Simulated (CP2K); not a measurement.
**H2O3 (trioxidane): GFN1-xTB**

Aim: the vertical ionisation energy of H2O3 (trioxidane) at GFN1-xTB, from 2 runs. 

Program for the calculation: CP2K 2026.2.

3 further runs of the same task are left out: 3 that didn't finish.

## (1) The system as given

H2O3 has 5 atoms, charge 0, and is taken as a singlet. As SMILES, `OOO`. Geometry: relaxed at PBE0-D4/def2-TZVP. This is a higher conformer, about 11 kJ/mol above the lowest found by a separate search.

Bond lengths: O1–O2 1.403 Å, O2–O3 1.403 Å, O1–H4 0.968 Å, O3–H5 0.968 Å. Angles: O1–O2–O3 108.0°, O2–O1–H4 102.8°, O2–O3–H5 102.8°.

## (2) A single-point energy at GFN1-xTB

The input, molecule.xyz:

```xyz
5

O     -0.968320    -0.699970    -0.146130
O     -0.133650    -0.043580     0.770240
O      1.173090    -0.066850     0.261080
H     -1.310410     0.028200    -0.685190
H      1.239280     0.782200    -0.199990
```

The input, job.inp:

```
&GLOBAL
    PROJECT job
    RUN_TYPE ENERGY
    PRINT_LEVEL MEDIUM
&END GLOBAL

&FORCE_EVAL
    METHOD QUICKSTEP
    &DFT
        CHARGE 0
        MULTIPLICITY 1
        &QS
            METHOD XTB
            EPS_DEFAULT 1.0E-10
            &XTB
                GFN_TYPE 1
                CHECK_ATOMIC_CHARGES F
            &END XTB
        &END QS
        &POISSON
            PERIODIC NONE
            POISSON_SOLVER ANALYTIC
        &END POISSON
        &SCF
            SCF_GUESS ATOMIC
            EPS_SCF 1.0E-06
            MAX_SCF 80
            ADDED_MOS 8
            &DIAGONALIZATION
                ALGORITHM STANDARD
            &END DIAGONALIZATION
            &MIXING
                METHOD BROYDEN_MIXING
                ALPHA 0.3
                NBUFFER 8
            &END MIXING
            &SMEAR ON
                METHOD FERMI_DIRAC
                ELECTRONIC_TEMPERATURE [K] 300
            &END SMEAR
        &END SCF
        &PRINT
            &MOMENTS
                PERIODIC F
                REFERENCE COM
                MAX_MOMENT 1
            &END MOMENTS
            &MO ON
                ENERGIES T
                OCCUPATION_NUMBERS T
                NDIGITS 6
                &EACH
                    QS_SCF 0
                &END EACH
                ADD_LAST NUMERIC
            &END MO
            &HIRSHFELD OFF
            &END HIRSHFELD
        &END PRINT
    &END DFT
    &SUBSYS
        &CELL
            ABC [angstrom] 12.5 11.5 11.5
            PERIODIC NONE
        &END CELL
        &TOPOLOGY
            COORD_FILE_NAME molecule.xyz
            COORD_FILE_FORMAT XYZ
            &CENTER_COORDINATES
            &END CENTER_COORDINATES
        &END TOPOLOGY
    &END SUBSYS
&END FORCE_EVAL
```

Launch:

```bash
OMP_NUM_THREADS=1 cp2k.psmp -i job.inp -o job.out
```

Output:

```text
CP2K| version string:                                       CP2K version 2026.2
[...]
 GLOBAL| Method name                                                        CP2K
[...]
 GLOBAL| Run type                                                         ENERGY
[...]
 *** WARNING in qs_environment.F:2210 :: More added MOs requested than     ***
 *** available. The full set of unoccupied MOs will be used. Use           ***
 *** 'ADDED_MOS -1' to always use all available MOs and to get rid of this ***
[...]
                             - Atoms:                                          5
[...]
                             - Spherical basis functions:                     16
[...]
 Number of electrons:                                                         20
[...]
     1 NoMix/Diag. 0.30E+00    0.0     0.21883555       -14.9170641440 -1.49E+01
[...]
    13 Broy./Diag. 0.30E+00    0.0     0.00000068       -14.9538469832 -3.63E-07
  *** SCF run converged in    13 steps ***
[...]
  Fermi energy:                                                -0.19570500707180
[...]
 TB_DIPOLE| Moment [Debye]         -0.41743839       2.61802761      -1.87367280
 TB_DIPOLE| Derivative [a.u.]       0.00000000       0.00000000       0.00000000
[...]
 ENERGY| Total FORCE_EVAL ( QS ) energy [hartree]            -14.953846983220458
[...]
```

Run time: 0.34 s. Hardware: 1 thread of Arm Neoverse V1, shared host.

## (3) The doublet cation at the same level

molecule.xyz is that of step 2.

The input, molecule.inp:

```
&FORCE_EVAL
  METHOD QS
  &DFT
    CHARGE 1
    MULTIPLICITY 2
    LSD T
    &QS
      METHOD XTB
      EPS_DEFAULT 1.0E-10
      &XTB
        GFN_TYPE 1
        CHECK_ATOMIC_CHARGES F
      &END XTB
    &END QS
    &POISSON
      PERIODIC NONE
      POISSON_SOLVER ANALYTIC
    &END POISSON
    &SCF
      SCF_GUESS ATOMIC
      EPS_SCF 1.0E-06
      MAX_SCF 80
      ADDED_MOS 8
      &DIAGONALIZATION
        ALGORITHM STANDARD
      &END DIAGONALIZATION
      &MIXING
        METHOD BROYDEN_MIXING
        ALPHA 0.3
        NBUFFER 8
      &END MIXING
      &SMEAR ON
        METHOD FERMI_DIRAC
        ELECTRONIC_TEMPERATURE [K] 300
        FIXED_MAGNETIC_MOMENT 1.0
      &END SMEAR
    &END SCF
    &PRINT
      &MOMENTS
        PERIODIC F
        REFERENCE COM
        MAX_MOMENT 1
      &END MOMENTS
      &MO ON
        ENERGIES T
        OCCUPATION_NUMBERS T
        NDIGITS 6
        &EACH
          QS_SCF 0
        &END EACH
        ADD_LAST NUMERIC
      &END MO
      &HIRSHFELD OFF
      &END HIRSHFELD
    &END PRINT
  &END DFT
  &SUBSYS
    &CELL
      ABC 12.5 11.5 11.5
      PERIODIC NONE
    &END CELL
    &TOPOLOGY
      COORD_FILE_NAME molecule.xyz
      COORD_FILE_FORMAT XYZ
      &CENTER_COORDINATES
      &END CENTER_COORDINATES
    &END TOPOLOGY
  &END SUBSYS
&END FORCE_EVAL

&GLOBAL
  PROJECT molecule
  RUN_TYPE ENERGY
  PRINT_LEVEL MEDIUM
&END GLOBAL
```

Launch:

```bash
OMP_NUM_THREADS=1 cp2k.psmp molecule.inp > molecule.out
```

Output:

```text
CP2K| version string:                                       CP2K version 2026.2
[...]
 GLOBAL| Method name                                                        CP2K
[...]
 GLOBAL| Run type                                                         ENERGY
[...]
 *** WARNING in qs_environment.F:2191 :: More ADDED_MOs requested for beta ***
 *** spin than available.                                                  ***
 *** WARNING in qs_environment.F:2210 :: More added MOs requested than     ***
 *** available. The full set of unoccupied MOs will be used. Use           ***
 *** 'ADDED_MOS -1' to always use all available MOs and to get rid of this ***
[...]
                             - Atoms:                                          5
[...]
                             - Spherical basis functions:                     16
[...]
 Number of electrons:                                                         10
[...]
     1 NoMix/Diag. 0.30E+00    0.0     0.59500784       -14.2191611169 -1.42E+01
[...]
    22 Broy./Diag. 0.30E+00    0.0     0.00000051       -14.2697740383 -1.32E-06
  *** SCF run converged in    22 steps ***
[...]
  Fermi energy:                                                -0.70708990217622
[...]
 TB_DIPOLE| Moment [Debye]         -0.57473925       3.57666108      -2.53606911
 TB_DIPOLE| Derivative [a.u.]       0.00000000       0.00000000       0.00000000
[...]
 ENERGY| Total FORCE_EVAL ( QS ) energy [hartree]            -14.269774038265805
[...]
```

Run time: 0.38 s. Hardware: 1 thread of Arm Neoverse V1, shared host.

## (4) Outcome

At GFN1-xTB:

| quantity | value |
| --- | --- |
| singlet H2O3: total energy | -14.95385 Eh |
| singlet H2O3: dipole moment (from atomic charges alone) | 3.25 D |
| singlet H2O3: HOMO energy | -13.65 eV |
| singlet H2O3: LUMO energy | -4.43 eV |
| singlet H2O3: HOMO–LUMO gap | 9.22 eV |
| singlet H2O3: dispersion energy | -1.51 kJ/mol |
| doublet cation: total energy | -14.26977 Eh |
| doublet cation: HOMO energy (highest over α and β) | -23.50 eV |
| doublet cation: LUMO energy (lowest over α and β) | -23.50 eV |
| doublet cation: dispersion energy | -1.51 kJ/mol |
| vertical ionisation energy (to the doublet cation) | 18.615 eV |

In words: The vertical ionisation energy comes to 18.61 eV (1796 kJ/mol). No empirical shift is applied, and without it xTB methods put this difference several eV too high. The dipole (singlet H2O3) comes from point charges on the atoms alone, without atomic dipoles, so it is partial.
